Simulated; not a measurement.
# Molecular dynamics of CH₉PSi

The input (input.yaml):

```yaml
crystal:
  periodic: [false, false, false]
  atoms:
    - { symbol: Si, position_ang: [-0.251549, 0.005488, 0.145514] }
    - { symbol: C, position_ang: [0.168194, 0.121747, 2.309418] }
    - { symbol: H, position_ang: [-0.478123, 0.222486, 3.192168] }
    - { symbol: H, position_ang: [0.657074, -0.854871, 2.340219] }
    - { symbol: H, position_ang: [0.888602, 0.941615, 2.294716] }
    - { symbol: H, position_ang: [1.247521, -0.093522, 0.045078] }
    - { symbol: H, position_ang: [-0.563769, 1.195781, -0.681785] }
    - { symbol: H, position_ang: [-0.736985, -1.331924, -0.25021] }
    - { symbol: P, position_ang: [-2.865417, 0.545585, 1.050283] }
    - { symbol: H, position_ang: [-3.150033, 0.068434, -0.264684] }
    - { symbol: H, position_ang: [-3.161841, -0.72136, 1.647661] }
    - { symbol: H, position_ang: [-0.969773, 0.283541, 1.629025] }
basis:
  gaussian: { orbitals: "6-31G*" }
hamiltonian:
  xc: b3lyp
md:
  timestep: 0.5
  n_steps: 200
  ensemble: nve
  temperature: 100.0
  initial_velocities: maxwell_boltzmann
  seed: 8670
```

Command:

```bash
$ dft run input.yaml --threads 1 --pin off --max-ram 2048MiB --backend cpu --events-out ev --progress --plain --runs-dir out
```

It starts at the highest image of a converged band. Of that band: Neighbouring images differ by up to 3.3 eV, so the band resolves the path poorly. A vibrational analysis at the climbing image gives one clearly imaginary mode, 1440i cm⁻¹: a first-order saddle point.

Output, in part (one step line in 4, the closing report, with atoms numbered from 0):

```
md step     0: t =     0.00 fs  T =   100.0 K  F+E_penalty+E_count = -18346.61576287 eV  E_kin = 0.129260 eV  conserved = -18346.48650287 eV  (25 SCF iters)
md step     4: t =     2.00 fs  T =    72.6 K  F+E_penalty+E_count = -18346.57989190 eV  E_kin = 0.093850 eV  conserved = -18346.48604179 eV  (24 SCF iters)
md step     8: t =     4.00 fs  T =    57.9 K  F+E_penalty+E_count = -18346.56071720 eV  E_kin = 0.074808 eV  conserved = -18346.48590928 eV  (24 SCF iters)
md step    12: t =     6.00 fs  T =    81.6 K  F+E_penalty+E_count = -18346.59167627 eV  E_kin = 0.105502 eV  conserved = -18346.48617397 eV  (24 SCF iters)
md step    16: t =     8.00 fs  T =   113.9 K  F+E_penalty+E_count = -18346.63287357 eV  E_kin = 0.147183 eV  conserved = -18346.48569081 eV  (28 SCF iters)
md step    20: t =    10.00 fs  T =   238.7 K  F+E_penalty+E_count = -18346.79342378 eV  E_kin = 0.308496 eV  conserved = -18346.48492790 eV  (28 SCF iters)
md step    24: t =    12.00 fs  T =   599.2 K  F+E_penalty+E_count = -18347.25988433 eV  E_kin = 0.774512 eV  conserved = -18346.48537237 eV  (27 SCF iters)
md step    28: t =    14.00 fs  T =  1021.5 K  F+E_penalty+E_count = -18347.81629807 eV  E_kin = 1.320413 eV  conserved = -18346.49588515 eV  (25 SCF iters)
md step    32: t =    16.00 fs  T =   538.3 K  F+E_penalty+E_count = -18347.17375144 eV  E_kin = 0.695745 eV  conserved = -18346.47800674 eV  (26 SCF iters)
md step    36: t =    18.00 fs  T =  1234.1 K  F+E_penalty+E_count = -18348.09407130 eV  E_kin = 1.595260 eV  conserved = -18346.49881081 eV  (26 SCF iters)
md step    40: t =    20.00 fs  T =  1251.7 K  F+E_penalty+E_count = -18348.10682331 eV  E_kin = 1.617969 eV  conserved = -18346.48885474 eV  (25 SCF iters)
md step    44: t =    22.00 fs  T =   900.9 K  F+E_penalty+E_count = -18347.64916204 eV  E_kin = 1.164556 eV  conserved = -18346.48460587 eV  (26 SCF iters)
md step    48: t =    24.00 fs  T =  1061.5 K  F+E_penalty+E_count = -18347.85652095 eV  E_kin = 1.372036 eV  conserved = -18346.48448460 eV  (26 SCF iters)
md step    52: t =    26.00 fs  T =  1701.1 K  F+E_penalty+E_count = -18348.69041019 eV  E_kin = 2.198790 eV  conserved = -18346.49161994 eV  (25 SCF iters)
md step    56: t =    28.00 fs  T =  1638.1 K  F+E_penalty+E_count = -18348.60971551 eV  E_kin = 2.117458 eV  conserved = -18346.49225751 eV  (23 SCF iters)
md step    60: t =    30.00 fs  T =  1606.5 K  F+E_penalty+E_count = -18348.56492473 eV  E_kin = 2.076499 eV  conserved = -18346.48842599 eV  (26 SCF iters)
md step    64: t =    32.00 fs  T =  1993.2 K  F+E_penalty+E_count = -18349.06843211 eV  E_kin = 2.576412 eV  conserved = -18346.49202008 eV  (26 SCF iters)
md step    68: t =    34.00 fs  T =  1645.0 K  F+E_penalty+E_count = -18348.61217003 eV  E_kin = 2.126337 eV  conserved = -18346.48583337 eV  (26 SCF iters)
md step    72: t =    36.00 fs  T =  1479.6 K  F+E_penalty+E_count = -18348.39771184 eV  E_kin = 1.912515 eV  conserved = -18346.48519696 eV  (27 SCF iters)
md step    76: t =    38.00 fs  T =  1683.2 K  F+E_penalty+E_count = -18348.66131139 eV  E_kin = 2.175664 eV  conserved = -18346.48564745 eV  (24 SCF iters)
md step    80: t =    40.00 fs  T =  2130.7 K  F+E_penalty+E_count = -18349.24365591 eV  E_kin = 2.754167 eV  conserved = -18346.48948867 eV  (27 SCF iters)
md step    84: t =    42.00 fs  T =  2129.2 K  F+E_penalty+E_count = -18349.24550628 eV  E_kin = 2.752166 eV  conserved = -18346.49334056 eV  (26 SCF iters)
md step    88: t =    44.00 fs  T =  1873.0 K  F+E_penalty+E_count = -18348.90302794 eV  E_kin = 2.421065 eV  conserved = -18346.48196284 eV  (25 SCF iters)
md step    92: t =    46.00 fs  T =  2431.3 K  F+E_penalty+E_count = -18349.63597561 eV  E_kin = 3.142680 eV  conserved = -18346.49329528 eV  (26 SCF iters)
md step    96: t =    48.00 fs  T =  2277.4 K  F+E_penalty+E_count = -18349.43114354 eV  E_kin = 2.943745 eV  conserved = -18346.48739854 eV  (27 SCF iters)
md step   100: t =    50.00 fs  T =  1983.6 K  F+E_penalty+E_count = -18349.04959882 eV  E_kin = 2.563967 eV  conserved = -18346.48563197 eV  (27 SCF iters)
md step   104: t =    52.00 fs  T =  1924.5 K  F+E_penalty+E_count = -18348.97302224 eV  E_kin = 2.487671 eV  conserved = -18346.48535139 eV  (27 SCF iters)
md step   108: t =    54.00 fs  T =  2158.6 K  F+E_penalty+E_count = -18349.27657558 eV  E_kin = 2.790183 eV  conserved = -18346.48639237 eV  (26 SCF iters)
md step   112: t =    56.00 fs  T =  2448.4 K  F+E_penalty+E_count = -18349.65594347 eV  E_kin = 3.164769 eV  conserved = -18346.49117493 eV  (27 SCF iters)
md step   116: t =    58.00 fs  T =  2150.5 K  F+E_penalty+E_count = -18349.26643367 eV  E_kin = 2.779711 eV  conserved = -18346.48672286 eV  (25 SCF iters)
md step   120: t =    60.00 fs  T =  2151.3 K  F+E_penalty+E_count = -18349.26898919 eV  E_kin = 2.780794 eV  conserved = -18346.48819497 eV  (26 SCF iters)
md step   124: t =    62.00 fs  T =  2319.9 K  F+E_penalty+E_count = -18349.48933175 eV  E_kin = 2.998758 eV  conserved = -18346.49057336 eV  (27 SCF iters)
md step   128: t =    64.00 fs  T =  1948.0 K  F+E_penalty+E_count = -18349.00398864 eV  E_kin = 2.517927 eV  conserved = -18346.48606151 eV  (27 SCF iters)
md step   132: t =    66.00 fs  T =  1695.6 K  F+E_penalty+E_count = -18348.67675586 eV  E_kin = 2.191758 eV  conserved = -18346.48499741 eV  (23 SCF iters)
md step   136: t =    68.00 fs  T =  1798.9 K  F+E_penalty+E_count = -18348.81061015 eV  E_kin = 2.325314 eV  conserved = -18346.48529595 eV  (28 SCF iters)
md step   140: t =    70.00 fs  T =  2197.8 K  F+E_penalty+E_count = -18349.32807721 eV  E_kin = 2.840869 eV  conserved = -18346.48720841 eV  (27 SCF iters)
md step   144: t =    72.00 fs  T =  2490.0 K  F+E_penalty+E_count = -18349.71200232 eV  E_kin = 3.218570 eV  conserved = -18346.49343254 eV  (27 SCF iters)
md step   148: t =    74.00 fs  T =  2065.6 K  F+E_penalty+E_count = -18349.15190658 eV  E_kin = 2.669943 eV  conserved = -18346.48196403 eV  (24 SCF iters)
md step   152: t =    76.00 fs  T =  2407.8 K  F+E_penalty+E_count = -18349.60568772 eV  E_kin = 3.112330 eV  conserved = -18346.49335732 eV  (27 SCF iters)
md step   156: t =    78.00 fs  T =  2448.4 K  F+E_penalty+E_count = -18349.65413826 eV  E_kin = 3.164813 eV  conserved = -18346.48932512 eV  (27 SCF iters)
md step   160: t =    80.00 fs  T =  2043.1 K  F+E_penalty+E_count = -18349.12644978 eV  E_kin = 2.640890 eV  conserved = -18346.48556025 eV  (27 SCF iters)
md step   164: t =    82.00 fs  T =  1865.0 K  F+E_penalty+E_count = -18348.89593308 eV  E_kin = 2.410685 eV  conserved = -18346.48524824 eV  (26 SCF iters)
md step   168: t =    84.00 fs  T =  2008.4 K  F+E_penalty+E_count = -18349.08200946 eV  E_kin = 2.596065 eV  conserved = -18346.48594436 eV  (24 SCF iters)
md step   172: t =    86.00 fs  T =  2335.5 K  F+E_penalty+E_count = -18349.50737846 eV  E_kin = 3.018901 eV  conserved = -18346.48847751 eV  (27 SCF iters)
md step   176: t =    88.00 fs  T =  2357.4 K  F+E_penalty+E_count = -18349.53994602 eV  E_kin = 3.047225 eV  conserved = -18346.49272149 eV  (26 SCF iters)
md step   180: t =    90.00 fs  T =  2030.5 K  F+E_penalty+E_count = -18349.10605417 eV  E_kin = 2.624619 eV  conserved = -18346.48143510 eV  (26 SCF iters)
md step   184: t =    92.00 fs  T =  2402.5 K  F+E_penalty+E_count = -18349.59840623 eV  E_kin = 3.105485 eV  conserved = -18346.49292164 eV  (27 SCF iters)
md step   188: t =    94.00 fs  T =  2191.5 K  F+E_penalty+E_count = -18349.31973886 eV  E_kin = 2.832709 eV  conserved = -18346.48703011 eV  (27 SCF iters)
md step   192: t =    96.00 fs  T =  1906.8 K  F+E_penalty+E_count = -18348.95025538 eV  E_kin = 2.464688 eV  conserved = -18346.48556711 eV  (28 SCF iters)
md step   196: t =    98.00 fs  T =  1874.1 K  F+E_penalty+E_count = -18348.90796375 eV  E_kin = 2.422452 eV  conserved = -18346.48551222 eV  (26 SCF iters)
md step   200: t =   100.00 fs  T =  2119.0 K  F+E_penalty+E_count = -18349.22488581 eV  E_kin = 2.739047 eV  conserved = -18346.48583875 eV  (24 SCF iters)
Total energy: -18349.22519985 eV, -674.3215885430 hartree
Atom 0 at     1.121657    -0.112507     0.095388 Å, force    -0.646589     0.248420    -1.501799 eV/Å
Atom 1 at     1.546521    -0.039856     1.927111 Å, force     0.210412     0.424798    -0.363770 eV/Å
Atom 2 at     1.720351     1.010106     2.178206 Å, force     0.024705     0.093300     0.018380 eV/Å
Atom 3 at     0.612968    -0.320241     2.403767 Å, force    -0.016523    -0.317982     0.595978 eV/Å
Atom 4 at     2.419846    -0.594368     2.287134 Å, force    -0.340333    -0.286874    -0.068387 eV/Å
Atom 5 at     2.173059    -0.344573    -0.950571 Å, force     0.233163     0.050856     0.466320 eV/Å
Atom 6 at     0.491462     1.210592    -0.321321 Å, force     0.225718    -0.387952     0.305693 eV/Å
Atom 7 at     0.076236    -1.135163    -0.322786 Å, force     0.306763     0.176466     0.547486 eV/Å
Atom 8 at    -4.576763     0.661805     1.317026 Å, force    -2.817655     1.859029     0.102612 eV/Å
Atom 9 at    -4.958566    -0.607276     0.957606 Å, force    -0.275789    -1.296535    -0.070658 eV/Å
Atom 10 at    -4.688744     1.036221    -0.067290 Å, force     0.206835     0.174831     0.254311 eV/Å
Atom 11 at    -6.211925     1.096864     1.543032 Å, force     2.889292    -0.738357    -0.286167 eV/Å
Dipole moment:     0.027857    -0.087739     0.138054 e Å
```

All steps were run. The conserved energy stayed within 1.1 meV per atom of its start (net change 0.055 meV per atom), so the integration is sound. The kinetic energy rose, since the run started high on the potential surface and went downhill. It ends in pieces (CH6Si + H3P), so much of that is their flight and rotation, not heat. A run of 0.1 ps of so small a system gives no equilibrium averages. The orbitals stay closed-shell, which can raise the energy where a bond breaks towards radicals; this wasn't checked here.

Between its relaxed ends the band would form Si1–P9, C2–H12 and break Si1–C2, P9–H12. These pairs go: Si1–P9 2.82 → 5.88 Å, C2–H12 1.34 → 7.85 Å, Si1–C2 2.21 → 1.88 Å, P9–H12 2.00 → 1.71 Å. In the last frame they stand as before the step (other bonds may differ from the relaxed reactants and products). These pairs come and go: their bonding changes 12 times, last at 100 of 100 fs, so the outcome isn't settled. Also parted: Si1–H12 1.67 → 7.57 Å. It ends as CH6Si + H3P. Pairs count as bonded within 1.25 times the sum of covalent radii (0.12 Å more for H–H).

Last frame:

```xyz
12
Properties=species:S:1:pos:R:3
Si 1.122 -0.113 0.095
C 1.546 -0.040 1.927
H 1.720 1.010 2.178
H 0.613 -0.320 2.404
H 2.420 -0.594 2.287
H 2.173 -0.345 -0.951
H 0.491 1.211 -0.321
H 0.076 -1.135 -0.323
P -4.577 0.662 1.317
H -4.959 -0.607 0.958
H -4.689 1.036 -0.067
H -6.212 1.097 1.543
```

Time of the run: 12 min on 1 thread of Arm Neoverse V1, with other jobs on the host, peak memory 0.14 GiB.
